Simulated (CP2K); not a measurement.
**AM1 run of CH3NO2 (SMILES N=C(O)O)**

Aim: the energy change on altering one bond length of CH3NO2 at AM1, from 2 runs. 

The results are computed with CP2K 2026.2.

4 further runs of the same task are left out: 1 that didn't finish, 3 set aside as unsound or not needed.

## (1) The molecule

CH3NO2: 7 atoms, total charge 0, spin state singlet. As SMILES, `N=C(O)O`. The shape is that of a GFN2-xTB optimisation. This is one conformer, not always the lowest.

Bond lengths: N1–C2 1.255 Å, C2–O3 1.331 Å, C2–O4 1.347 Å, N1–H5 1.012 Å, O3–H6 0.967 Å, O4–H7 0.965 Å. Angles: N1–C2–O3 120.4°, N1–C2–O4 129.0°, O3–C2–O4 110.6°, C2–N1–H5 116.8°, C2–O3–H6 108.2°, C2–O4–H7 111.4°.

## (2) Energy and forces at AM1

run.inp

```
&GLOBAL
  PROJECT run
  RUN_TYPE ENERGY_FORCE
  PRINT_LEVEL MEDIUM
&END GLOBAL

&FORCE_EVAL
  METHOD QS
  &DFT
    &QS
      METHOD AM1
      EPS_DEFAULT 1.0E-10
      &SE
        &COULOMB
          CUTOFF [angstrom] 50
          RC_RANGE [angstrom] 0
        &END COULOMB
        &EXCHANGE
          CUTOFF [angstrom] 50
          RC_RANGE [angstrom] 0
        &END EXCHANGE
      &END SE
    &END QS
    &POISSON
      PERIODIC NONE
      POISSON_SOLVER ANALYTIC
    &END POISSON
    &SCF
      SCF_GUESS ATOMIC
      EPS_SCF 1.0E-06
      MAX_SCF 100
      ADDED_MOS 4
      &DIAGONALIZATION
        ALGORITHM STANDARD
      &END DIAGONALIZATION
      &MIXING
        METHOD DIRECT_P_MIXING
        ALPHA 0.4
      &END MIXING
    &END SCF
    ! extra output
    &PRINT
      &MOMENTS
        PERIODIC F
        REFERENCE COM
        MAX_MOMENT 1
      &END MOMENTS
      &MO ON
        ENERGIES T
        OCCUPATION_NUMBERS T
        NDIGITS 6
        &EACH
          QS_SCF 0
        &END EACH
        ADD_LAST NUMERIC
      &END MO
      &HIRSHFELD OFF
      &END HIRSHFELD
    &END PRINT
  &END DFT
  &SUBSYS
    &CELL
      ABC 10.5 9.7 11.5
      PERIODIC NONE
    &END CELL
    &COORD
      SCALED T
      N    0.44984286   0.55185876   0.54710913
      C    0.52636857   0.46463711   0.50686913
      O    0.61708667   0.41137216   0.57402130
      O    0.53267714   0.41172784   0.39874565
      H    0.38291333   0.58862784   0.49192565
      H    0.60974571   0.45203505   0.65048478
      H    0.46658667   0.44878247   0.34951522
    &END COORD
  &END SUBSYS
  ! extra output
  &PRINT
    &FORCES ON
    &END FORCES
  &END PRINT
&END FORCE_EVAL
```

Started as:

```console
OMP_NUM_THREADS=1 cp2k.psmp -i run.inp -o run.out
```

Output:

```text
CP2K| version string:                                       CP2K version 2026.2
[...]
 GLOBAL| Method name                                                        CP2K
[...]
 GLOBAL| Run type                                                   ENERGY_FORCE
[...]
                             - Atoms:                                          7
[...]
                             - Spherical basis functions:                     19
[...]
 Number of electrons:                                                         24
[...]
     1 P_Mix/Diag. 0.40E+00    0.0     0.71347315       -31.1202931980 -3.11E+01
[...]
    16 DIIS/Diag.  0.20E-06    0.0     0.00000014       -37.3712579225 -2.20E-12
  *** SCF run converged in    16 steps ***
  Core-core repulsion energy [eV]:                           1618.60502975222084
  Core Hamiltonian energy [eV]:                             -1679.75717458724034
  Two-electron integral energy [eV]:                        -1911.54299939209113
  Electronic energy [eV]:                                   -2635.52867428328591
  Total energy [eV]:                                        -1016.92364453106507
  Atomic reference energy [eV]:                              1013.86600667690084
  Heat of formation [kcal/mol]:                               -70.51080957513740
[...]
 SE_DIPOLE| Moment [Debye]          1.12604203      -0.54231968       1.04970270
 SE_DIPOLE| Derivative [a.u.]       0.00000000       0.00000000       0.00000000
 ENERGY| Total FORCE_EVAL ( QS ) energy [hartree]            -37.371257922483338
 FORCES| Atomic forces [hartree/bohr]
 FORCES|   Atom     x               y               z               |f|
 FORCES|      1 -6.67913644E-02  6.33688835E-02  1.94815011E-02   9.41075483E-02
 FORCES|      2 -9.39064309E-03  2.00394373E-03 -1.53793719E-02   1.81307763E-02
 FORCES|      3  4.54194201E-02 -3.52979216E-02  7.76229286E-03   5.80441227E-02
 FORCES|      4  2.56691632E-02 -3.33491333E-02 -3.24304540E-02   5.31300761E-02
 FORCES|      5  8.30143818E-03 -3.03232047E-03  1.06751119E-02   1.38588188E-02
 FORCES|      6  1.08908142E-03  2.33066089E-03  8.71066458E-03   9.08260733E-03
 FORCES|      7 -4.29709541E-03  3.97588721E-03  1.18025543E-03   5.97207761E-03
 FORCES| Sum    -2.49800181E-16  0.00000000E+00  4.16333634E-16
 FORCES| Total atomic force                                       4.85524279E-16
[...]
```

Run time: 0.91 s. Hardware: 1 thread of Intel Xeon 6975P-C (Granite Rapids), shared host; peak memory 0.19 GiB.

## (3) The distorted shape

molecule.inp

```
&GLOBAL
 PROJECT molecule
 RUN_TYPE ENERGY_FORCE
 PRINT_LEVEL MEDIUM
&END GLOBAL
&FORCE_EVAL
 METHOD QS
 &DFT
  &QS
   METHOD AM1
   EPS_DEFAULT 1.0E-10
   &SE
    &COULOMB
     CUTOFF [angstrom] 50
     RC_RANGE [angstrom] 0
    &END COULOMB
    &EXCHANGE
     CUTOFF [angstrom] 50
     RC_RANGE [angstrom] 0
    &END EXCHANGE
   &END SE
  &END QS
  &POISSON
   PERIODIC NONE
   POISSON_SOLVER ANALYTIC
  &END POISSON
  &SCF
   SCF_GUESS ATOMIC
   EPS_SCF 1.0E-06
   MAX_SCF 100
   ADDED_MOS 4
   &DIAGONALIZATION
    ALGORITHM STANDARD
   &END DIAGONALIZATION
   &MIXING
    METHOD DIRECT_P_MIXING
    ALPHA 0.4
   &END MIXING
  &END SCF
  &PRINT
   &MOMENTS
    PERIODIC F
    REFERENCE COM
    MAX_MOMENT 1
   &END MOMENTS
   &MO ON
    ENERGIES T
    OCCUPATION_NUMBERS T
    NDIGITS 6
    &EACH
     QS_SCF 0
    &END EACH
    ADD_LAST NUMERIC
   &END MO
   &HIRSHFELD OFF
   &END HIRSHFELD
  &END PRINT
 &END DFT
 &SUBSYS
  &CELL
   ABC 10.5 9.8 11.7
   PERIODIC NONE
  &END CELL
  &COORD
   SCALED T
   N    0.44984286   0.55639122   0.55693286
   C    0.52636857   0.47005959   0.51738073
   O    0.61708667   0.41733816   0.58338500
   O    0.53393905   0.40721490   0.38984748
   H    0.38291333   0.59278510   0.50269269
   H    0.60974571   0.45758612   0.65854141
   H    0.46784857   0.44389143   0.34145859
  &END COORD
 &END SUBSYS
 &PRINT
  &FORCES ON
  &END FORCES
 &END PRINT
&END FORCE_EVAL
```

Started as:

```console
OMP_NUM_THREADS=1 cp2k.psmp molecule.inp > molecule.out
```

Output:

```text
CP2K| version string:                                       CP2K version 2026.2
[...]
 GLOBAL| Method name                                                        CP2K
[...]
 GLOBAL| Run type                                                   ENERGY_FORCE
[...]
                             - Atoms:                                          7
[...]
                             - Spherical basis functions:                     19
[...]
 Number of electrons:                                                         24
[...]
     1 P_Mix/Diag. 0.40E+00    0.0     0.70101038       -31.3089174812 -3.13E+01
[...]
    16 DIIS/Diag.  0.15E-06    0.0     0.00000017       -37.3369531570 -2.00E-12
  *** SCF run converged in    16 steps ***
  Core-core repulsion energy [eV]:                           1548.34283730291895
  Core Hamiltonian energy [eV]:                             -1673.68409157867336
  Two-electron integral energy [eV]:                        -1781.29782022607992
  Electronic energy [eV]:                                   -2564.33300169171298
  Total energy [eV]:                                        -1015.99016438879437
  Atomic reference energy [eV]:                              1013.86600667690084
  Heat of formation [kcal/mol]:                               -48.98424439863039
[...]
 SE_DIPOLE| Moment [Debye]          1.28455042      -1.00146370       0.17117450
 SE_DIPOLE| Derivative [a.u.]       0.00000000       0.00000000       0.00000000
 ENERGY| Total FORCE_EVAL ( QS ) energy [hartree]            -37.336953156978396
 FORCES| Atomic forces [hartree/bohr]
 FORCES|   Atom     x               y               z               |f|
 FORCES|      1 -5.05950433E-02  3.75987705E-02 -1.34172809E-02   6.44480363E-02
 FORCES|      2 -6.77829120E-03 -3.50155684E-02 -1.09956830E-01   1.15596453E-01
 FORCES|      3  3.56422255E-02 -3.54528061E-02 -1.48403086E-02   5.24166430E-02
 FORCES|      4  1.35763399E-02  2.51645304E-02  9.88403838E-02   1.02893110E-01
 FORCES|      5  8.05367358E-03 -2.67583708E-03  1.10540332E-02   1.39360473E-02
 FORCES|      6  7.08296849E-04  3.02176463E-03  9.69131411E-03   1.01761641E-02
 FORCES|      7 -6.07201321E-04  7.35914599E-03  1.86286889E-02   2.00388067E-02
 FORCES| Sum    -5.55111512E-16 -6.93889390E-17 -5.27355937E-16
 FORCES| Total atomic force                                       7.68809404E-16
[...]
```

Wall time 0.91 s (1 thread of Intel Xeon 6975P-C (Granite Rapids), shared host); peak memory 0.19 GiB.

## (4) Results

Level: AM1.

| quantity | value |
| --- | --- |
| first shape: total energy | -37.37126 Eh |
| first shape: dipole moment | 1.63 D |
| first shape: HOMO energy | -10.86 eV |
| first shape: LUMO energy | 1.51 eV |
| first shape: HOMO–LUMO gap | 12.37 eV |
| first shape: heat of formation at this unrelaxed shape | -70.5 kcal/mol |
| first shape: largest force on an atom | 4.839 eV/Å |
| distorted shape: total energy | -37.33695 Eh |
| distorted shape: dipole moment | 1.64 D |
| distorted shape: HOMO energy | -11.30 eV |
| distorted shape: LUMO energy | 0.77 eV |
| distorted shape: HOMO–LUMO gap | 12.07 eV |
| distorted shape: heat of formation at this unrelaxed shape | -49.0 kcal/mol |
| distorted shape: largest force on an atom | 5.944 eV/Å |
| energy change with the C2–O4 bond stretched from 1.347 to 1.616 Å | 0.933 eV |

With the C2–O4 bond stretched from 1.347 to 1.616 Å the energy rises by 0.93 eV (21.5 kcal/mol). The first shape isn't relaxed at this level, so the change isn't measured from a minimum. The largest force (first shape) is 4.84 eV/Å: the shape isn't a stationary point for this species at this level.
